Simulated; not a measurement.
The same path of C2H3ClO (7 atoms, charge 0, multiplicity 1) was run twice with different band settings. Lost on the way: C2–O4, C2–H5. Made: O4–H5.

Method: RKS PBE0-D4/def2-SVP.

Relaxed end points:

```xyz
7
Properties=species:S:1:pos:R:3
Cl -2.039 0.544 -0.034
C -0.394 0.140 -0.520
C 0.622 -0.137 0.488
O 0.029 -1.153 -0.311
H -0.157 0.592 -1.490
H 0.322 -0.130 1.542
H 1.678 0.076 0.280
```

```xyz
7
Properties=species:S:1:pos:R:3
Cl -1.813 1.265 0.862
C -0.911 0.514 -0.371
C 0.267 -0.164 0.180
O 0.913 -0.997 -0.716
H 0.620 -0.734 -1.599
H 0.102 -0.689 1.141
H 0.884 0.737 0.457
```

Common settings: movable images 5; climbing image yes; spring 5.0 eV/Å²; start path through a guess of the saddle point; force threshold 0.05 eV/Å; iteration limit 60; end points relaxed.

| run | optimiser |
| --- | --- |
| 1 | quadratic models (default) |
| 2 | fire |

(1) What does each run give, and how far can it be trusted?

Results:

(1) Run 1: converged after 14 iterations, highest image 3.061 eV above the first end. Neighbouring images differ by up to 1.6 eV, so the band resolves the path poorly. A vibrational analysis at the climbing image gives one clearly imaginary mode, 1263i cm⁻¹: a first-order saddle point.
Run 2: converged after 35 iterations, highest image 3.061 eV above the first end. Neighbouring images differ by up to 1.6 eV, so the band resolves the path poorly. Another band between the same ends (5 images) ends at a top of the same energy, where a vibrational analysis finds 1 clearly imaginary mode.
The orbitals stay closed-shell, which can raise the energy where a bond breaks towards radicals; this wasn't checked here.

Wall time of the runs: PBE0-D4/def2-SVP relaxation (2 runs, 7 atoms), 21 to 56 s each; PBE0-D4/def2-SVP vibrational analysis, 68 s; PBE0-D4/def2-SVP path search (2 runs, 7 atoms), 3 to 6.8 min each. They ran on one thread of Arm Neoverse V1. Launch command: `dft run input.yaml --threads 1 --pin off --max-ram 2048MiB --backend cpu --events-out ev --progress --plain --runs-dir out`. Each time covers all that its run computed. The hosts were shared with other jobs. The program was a development build.
